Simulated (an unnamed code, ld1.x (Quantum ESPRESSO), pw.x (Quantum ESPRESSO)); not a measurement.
# From atom to crystal: TM potential for astatine (At)

* Element: astatine (At)
* Generator: ld1.x (Quantum ESPRESSO) 7.5
* Type: norm-conserving Troullier–Martins (Kleinman–Bylander form)
* Functional: LDA (PW92)
* Relativity: scalar-relativistic
* Frozen core: [Xe] 4f14 5d10
* Valence charge: 7
* Reference configuration: 6s2 6p5
* Partial waves: 6p (bound): rc 2.25 bohr; 6s (bound): rc 1.80 bohr
* Local potential: the s channel
* Core correction: Bessel-smoothed model core inside 0.85 bohr

Crystal test: bcc At in pw.x 7.5, no spin, 11³ k-points, Fermi–Dirac smearing 0.01 Ry, cutoffs 70/280 Ry. The reference is all-electron LAPW (unnamed code) with the same functional, mesh and smearing; V0 and B0 come from Birch–Murnaghan fits to the pressures at five volumes. Errors are pseudo minus all-electron; Δ is the rms difference of the E(V) curves that follow from these fits, minima aligned, over ±6 % about the mean V0. Mesh and smearing are coarse, so the numbers serve the comparison and aren't converged zero-temperature values; the lattice is a test structure that the element need not adopt.

| V (Å³/atom) | P all-electron (GPa) | P pseudo (GPa) |
| --- | --- | --- |
| 34.357 | 1.84 | -9.74 |
| 35.261 | 0.77 | -9.64 |
| 36.165 | -0.14 | -9.53 |
| 37.069 | -0.92 | -9.39 |
| 37.973 | -1.58 | -9.25 |

All-electron: a0 = 4.161 Å (V0 = 36.01 Å³/atom), B0 = 34.5 GPa.

Pseudopotential: mean pressure error (GPa): -9.50. The pressure does not cross zero within the volumes sampled, so no fit is given. This is a poor potential for the solid. The pseudo pressure rises with volume over the whole range, a mechanical instability.

Problem. At the middle volume, how do free energy and pressure move when the wave cutoff is lowered (ecutrho kept at four times it)?

Solution.

| cutoff (Ry) | shift of F (meV/atom) | shift of P (GPa) |
| --- | --- | --- |
| 32 | +72.5 | -1.76 |
| 42 | +19.9 | +0.10 |
| 56 | +9.1 | -0.19 |

The run at the middle volume (56 k-points, 7 iterations) took about 19 s on one core of a shared host (Neoverse-V1, 32 threads, 247 GiB, load 23).
